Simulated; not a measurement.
in.yaml

```yaml
crystal:
  periodic: [false, false, false]
  atoms:
    - {symbol: Al, position_ang: [0.000000, 0.000000, 1.675500]}
    - {symbol: O, position_ang: [0.000000, 0.000000, -0.022200]}
    - {symbol: Si, position_ang: [0.000000, 0.000000, -1.653300]}
basis:
  gaussian: {orbitals: cc-pVTZ}
magnetization: {spin_polarized: true, initial_magnetization: 1}
correlation: {method: ccsdt_q, electrons: outside_noble_gas}
```

```sh
$ dft run in.yaml --threads 2 --pin off --events-out ev --progress --plain --max-ram 16896MiB --backend cuda --devices 0, --max-vram 18GiB
```

Output:

```
1177 factors; integrals over basis functions are off by at most 1.9e-7 eV
mean field evaluation 1: about -16480.9494 eV, gradient 3.1e1 eV
mean field evaluation 2: about -16480.9619 eV, gradient 3.1e1 eV
mean field evaluation 4: about -16484.6160 eV, gradient 2.1e0 eV
mean field evaluation 8: about -16484.6807 eV, gradient 3.6e-3 eV
mean field evaluation 16: about -16484.6632 eV, gradient 2.4e-1 eV
mean field evaluation 32: about -16484.6807 eV, gradient 2.2e-3 eV
mean field evaluation 64: about -16484.5694 eV, gradient 2.8e0 eV
mean field evaluation 96: about -16481.5096 eV, gradient 4.0e0 eV
mean field evaluation 128: about -16482.4536 eV, gradient 6.6e-3 eV
mean field evaluation 160: about -16482.4536 eV, gradient 8.9e-3 eV
...
mean field -16484.68074037 eV, -605.8008434907 hartree, gradient 6.6e-6 eV, S^2 0.774726; 11 other end points of the search recorded, 0 dependent functions left out
determinant -16484.68074037 eV, -605.8008434907 hartree, with singles and doubles -16495.17184029 eV, -606.1863843016 hartree
determinant -16482.45364074 eV, -605.7189990889 hartree, with singles and doubles -16492.02978422 eV, -606.0709158708 hartree
determinant -16482.39861746 eV, -605.7169770208 hartree, with singles and doubles -16491.96033770 eV, -606.0683637582 hartree
determinant -16481.68874000 eV, -605.6908895051 hartree, with singles and doubles -16492.39354127 eV, -606.0842836959 hartree
11 core orbitals not correlated: weight in the atoms' cores, before any rotation towards them, 1.000 or more for the frozen orbitals, at most 0.000 for the correlated occupied ones
reference -16484.68074037 eV, -605.8008434907 hartree; 7, 6 occupied and 80, 81 virtual orbitals, 1177 factors
second order -9.80104794 eV of doubles, -0.00000000 eV of singles
...
cycle   9  -10.85671410 eV  change    1.5e-3 eV  update   5.9e-4
cycle  10  -10.85766868 eV  change   -9.5e-4 eV  update   2.7e-4
cycle  11  -10.85722349 eV  change    4.5e-4 eV  update   1.4e-4
cycle  12  -10.85724197 eV  change   -1.8e-5 eV  update   6.5e-5
cycle  13  -10.85727214 eV  change   -3.0e-5 eV  update   3.2e-5
cycle  14  -10.85726104 eV  change    1.1e-5 eV  update   1.5e-5
cycle  15  -10.85724252 eV  change    1.9e-5 eV  update   9.0e-6
cycle  16  -10.85724609 eV  change   -3.6e-6 eV  update   4.6e-6
cycle  17  -10.85725001 eV  change   -3.9e-6 eV  update   2.7e-6
cycle  18  -10.85725071 eV  change   -7.0e-7 eV  update   1.3e-6
perturbative correction -0.02755953 eV, -0.0010127939 hartree
Total energy: -16495.56555061 eV, -606.2008528888 hartree
```

Ran on 2 threads of AMD EPYC 7R13 with a shared H100 80 GB, shared host: 49 s wall, 1.2 GiB peak host memory.
